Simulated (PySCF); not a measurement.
The dipole of `C=C1CC(=O)O1` from its density and from atomic charges.

Coordinates (PBE0-D3(BJ)/def2-SVP, Å) and charges (e) from the PBE0/pcSseg-1 density (PySCF):

```
atom       x       y       z  Mulliken      IAO  Hirshfeld  ESP-fitted
  C1   1.654  -0.430   0.526   -0.1400  -0.3780    -0.1300     -0.8017
  C2   0.438   0.004   0.236   +0.0574  +0.2063    +0.0697     +0.5351
  C3  -0.724  -0.341  -0.653   -0.2995  -0.3623    -0.0718     -0.6175
  C4  -1.332   0.889   0.010   +0.4471  +0.5429    +0.2161     +0.7520
  O5  -2.331   1.518  -0.015   -0.3278  -0.3867    -0.2364     -0.4750
  O6  -0.210   1.112   0.781   -0.3855  -0.3269    -0.1043     -0.3883
  H7   2.268   0.090   1.262   +0.1422  +0.1721    +0.0580     +0.2902
  H8   2.050  -1.315   0.027   +0.1325  +0.1670    +0.0565     +0.2782
  H9  -0.563  -0.243  -1.736   +0.1868  +0.1828    +0.0711     +0.2133
 H10  -1.250  -1.283  -0.436   +0.1868  +0.1828    +0.0710     +0.2137
```

Question: Form Σ q r in debye for every column and set it beside the full dipole.

Answer: The full density gives (1.84, -2.82, -1.29) D, 3.61 D in size; dipole vectors point from the negative to the positive end.

| scheme | μx | μy | μz | size (D) | share of the full size (%) | angle to the full dipole (°) |
| --- | --- | --- | --- | --- | --- | --- |
| Mulliken | 2.48 | -3.90 | -1.82 | 4.97 | 138 | 1 |
| IAO | 1.81 | -3.19 | -1.60 | 4.00 | 111 | 4 |
| Hirshfeld | 1.30 | -1.82 | -0.77 | 2.37 | 66 | 3 |
| ESP-fitted | 1.85 | -2.85 | -1.30 | 3.63 | 101 | 0 |

Question: Which set comes closest?

Answer: Length of the difference vector: ESP-fitted 0.03 D, IAO 0.48 D, Hirshfeld 1.25 D, Mulliken 1.36 D. Closest: ESP-fitted. ESP charges are fitted to the potential around the molecule, whose slowest-falling term is the dipole's. 

Question: What is left for the Hirshfeld atoms' own dipoles?

Answer: The Hirshfeld atoms' densities add up to the full density, so μ = Σ q r + Σ (atomic dipoles). The atomic dipoles sum to (1.84, -2.82, -1.29) − (1.30, -1.82, -0.77) = (0.54, -1.00, -0.52) D, 1.25 D in size.

Question: With the origin at the mean of the coordinates, (0.000, 0.000, 0.000) Å, which are the largest single terms, by size, of the Hirshfeld dipole along the direction of the full one?

Answer: O5 +2.69, C4 -1.43, O6 +0.63, C1 -0.62, H8 +0.56 D; all 10 atoms together +2.37 D. The single terms depend on the origin, their sum doesn't.

Question: Give the size of the full dipole in other units.

Answer: 3.61 D = 1.419 au = 0.751 e·Å = 12.03 × 10⁻³⁰ C·m.

Isolated species at its PBE0-D3(BJ)/def2-SVP geometry, gas phase.

Timing: the PBE0/pcSseg-1 NMR shielding run behind this (10 atoms in its input) needed 8.9 s on one thread (processor not recorded).
